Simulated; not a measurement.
# Nudged elastic band run: BH$_{3}$O

input.yaml

```yaml
crystal:
  periodic: [false, false, false]
  atoms:
    - { symbol: B, position_ang: [0.367077, -0.015997, 0.07528] }
    - { symbol: O, position_ang: [0.58301, -0.115143, 1.409923] }
    - { symbol: H, position_ang: [-0.244876, -0.208434, 1.915602] }
    - { symbol: H, position_ang: [1.357903, 0.102905, -0.620469] }
    - { symbol: H, position_ang: [-0.765614, -0.044731, -0.383737] }
basis:
  gaussian: { orbitals: def2-SVP }
hamiltonian:
  xc: pbe
  dispersion: d4
neb:
  order_check: false
  images: 7
  f_tol: 0.05
  max_iterations: 60
  final_atoms:
    - { symbol: B, position_ang: [-0.0390745, 0.01704089, -0.59971675] }
    - { symbol: O, position_ang: [0.63821468, -0.05965427, 0.78760442] }
    - { symbol: H, position_ang: [0.327112, -0.16052832, 1.76041449] }
    - { symbol: H, position_ang: [1.60932633, 0.00435344, 0.72301491] }
    - { symbol: H, position_ang: [-1.23807852, -0.08261175, -0.27471806] }
  initial_path:
    images:
      - { positions_ang: [[0.367077, -0.015997, 0.07528], [0.58301, -0.115143, 1.409923], [-0.244876, -0.208434, 1.915602], [1.357903, 0.102905, -0.620469], [-0.765614, -0.044731, -0.383737]] }
      - { positions_ang: [[0.27568651, -0.01421935, 0.05601606], [0.66743585, -0.0823236, 1.38739207], [-0.18094874, -0.22184769, 1.85132793], [1.36626249, 0.07601985, -0.46027779], [-0.83093611, -0.03902921, -0.43785927]] }
      - { positions_ang: [[0.18429602, -0.0124417, 0.03675211], [0.75186171, -0.0495042, 1.36486115], [-0.11702149, -0.23526139, 1.78705386], [1.37462198, 0.0491347, -0.30008658], [-0.89625822, -0.03332742, -0.49198154]] }
      - { positions_ang: [[0.09290553, -0.01066405, 0.01748817], [0.83628756, -0.0166848, 1.34233022], [-0.05309423, -0.24867508, 1.72277979], [1.38298146, 0.02224955, -0.13989537], [-0.96158033, -0.02762563, -0.54610382]] }
      - { positions_ang: [[0.00151504, -0.0088864, -0.00177578], [0.92071342, 0.01613461, 1.3197993], [0.01083303, -0.26208878, 1.65850572], [1.39134095, -0.00463559, 0.02029585], [-1.02690244, -0.02192384, -0.60022609]] }
      - { positions_ang: [[-0.00863235, -0.00240458, -0.15126102], [0.85008873, -0.00281261, 1.18675058], [0.08990277, -0.23669866, 1.68398291], [1.4458373, -0.00238834, 0.19597561], [-1.07969646, -0.03709581, -0.51884908]] }
      - { positions_ang: [[-0.01877973, 0.00407724, -0.30074627], [0.77946405, -0.02175983, 1.05370186], [0.16897252, -0.21130855, 1.70946011], [1.50033364, -0.00014108, 0.37165538], [-1.13249048, -0.05226779, -0.43747207]] }
      - { positions_ang: [[-0.02892711, 0.01055907, -0.45023151], [0.70883937, -0.04070705, 0.92065314], [0.24804226, -0.18591843, 1.7349373], [1.55482998, 0.00210618, 0.54733515], [-1.1852845, -0.06743977, -0.35609507]] }
      - { positions_ang: [[-0.0390745, 0.01704089, -0.59971675], [0.63821468, -0.05965427, 0.78760442], [0.327112, -0.16052832, 1.76041449], [1.60932633, 0.00435344, 0.72301491], [-1.23807852, -0.08261175, -0.27471806]] }
```

Run as:

```bash
$ dft run input.yaml --threads 1 --pin off --max-ram 2048MiB --backend cpu --events-out ev --progress --plain --runs-dir out
```

Output, in part (warnings, iteration lines, the closing report on the highest movable image, with atoms numbered from 0):

```
NEB end point (image 0): max|allowed force component| = 1.489e-2 eV/Å (the criterion of neb.relax_end_points is 1.000e-2)
NEB end point (image 8): max|allowed force component| = 1.400e-2 eV/Å (the criterion of neb.relax_end_points is 1.000e-2)
NEB iter   1: max|band force component| = 8.075e0 eV/Å  barrier→ = 6.2675 eV  barrier← = 1.4872 eV  Δτ_max = 0.1926 Å  (212 SCF iters)
NEB iter   2: max|band force component| = 4.414e0 eV/Å  barrier→ = 5.1554 eV  barrier← = 0.3751 eV  Δτ_max = 0.2000 Å  (209 SCF iters)
NEB iter   3: max|band force component| = 3.896e0 eV/Å  barrier→ = 4.9729 eV  barrier← = 0.1925 eV  Δτ_max = 0.1519 Å  (202 SCF iters)
NEB iter   4: max|band force component| = 2.112e0 eV/Å  barrier→ = 5.0175 eV  barrier← = 0.2371 eV  Δτ_max = 0.0448 Å  (204 SCF iters)
NEB iter   5: max|band force component| = 4.770e-1 eV/Å  barrier→ = 4.9789 eV  barrier← = 0.1986 eV  CI = image 6  Δτ_max = 0.0792 Å  (186 SCF iters)
NEB iter   6: max|band force component| = 3.614e-1 eV/Å  barrier→ = 4.9675 eV  barrier← = 0.1872 eV  CI = image 6  Δτ_max = 0.0242 Å  (183 SCF iters)
NEB iter   7: max|band force component| = 1.479e-1 eV/Å  barrier→ = 4.9650 eV  barrier← = 0.1846 eV  CI = image 6  Δτ_max = 0.0378 Å  (181 SCF iters)
NEB iter   8: max|band force component| = 1.084e-1 eV/Å  barrier→ = 4.9611 eV  barrier← = 0.1808 eV  CI = image 6  Δτ_max = 0.0280 Å  (180 SCF iters)
NEB iter   9: max|band force component| = 9.066e-2 eV/Å  barrier→ = 4.9602 eV  barrier← = 0.1799 eV  CI = image 6  Δτ_max = 0.0150 Å  (181 SCF iters)
NEB iter  10: max|band force component| = 5.789e-2 eV/Å  barrier→ = 4.9596 eV  barrier← = 0.1793 eV  CI = image 6  Δτ_max = 0.0119 Å  (185 SCF iters)
NEB iter  11: max|band force component| = 8.253e-2 eV/Å  barrier→ = 4.9595 eV  barrier← = 0.1791 eV  CI = image 6  Δτ_max = 0.0041 Å  (184 SCF iters)
NEB iter  12: max|band force component| = 3.409e-2 eV/Å  barrier→ = 4.9593 eV  barrier← = 0.1790 eV  CI = image 6  Δτ_max = 0.0000 Å  (325 SCF iters)
Total energy: -2762.37059868 eV, -101.5152470996 hartree
Atom 0 at     0.072683     0.082882    -0.462485 Å, force    -0.001718    -0.002269    -0.000350 eV/Å
Atom 1 at     0.621261     0.163553     0.986414 Å, force     0.006967    -0.001186    -0.000332 eV/Å
Atom 2 at     0.281016    -0.293337     1.824352 Å, force    -0.002847    -0.000852     0.003388 eV/Å
Atom 3 at     1.469193    -0.117609     0.437971 Å, force    -0.002413     0.003133    -0.000922 eV/Å
Atom 4 at    -1.146652    -0.116890    -0.389652 Å, force     0.000011     0.001174    -0.001784 eV/Å
Dipole moment:    -0.000433    -0.225624     0.830981 e Å
```

The run converged. Neighbouring images differ by up to 1.5 eV, so the band resolves the path poorly. A vibrational analysis at the climbing image gives one clearly imaginary mode, 1049i cm⁻¹: a first-order saddle point. The orbitals stay closed-shell, which can raise the energy where a bond breaks towards radicals; this wasn't checked here.

Final band (atoms are numbered from 1 in the order of the input):

| image | path coordinate (Å) | energy (eV) | B1–H4 (Å) | O2–H4 (Å) |
| --- | --- | --- | --- | --- |
| 0 | 0.00 | 0.00 | 1.22 | 2.18 |
| 1 | 0.27 | 0.17 | 1.21 | 2.05 |
| 2 | 0.54 | 0.73 | 1.22 | 1.89 |
| 3 | 0.81 | 1.79 | 1.24 | 1.69 |
| 4 | 1.08 | 3.26 | 1.31 | 1.47 |
| 5 | 1.35 | 4.55 | 1.46 | 1.24 |
| 6 | 1.61 | 4.96 | 1.67 | 1.05 |
| 7 | 1.89 | 4.85 | 1.94 | 0.98 |
| 8 | 2.17 | 4.78 | 2.11 | 0.98 |

The run took 44 s on 1 thread of Arm Neoverse V2 (shared host), peak memory 0.082 GiB.
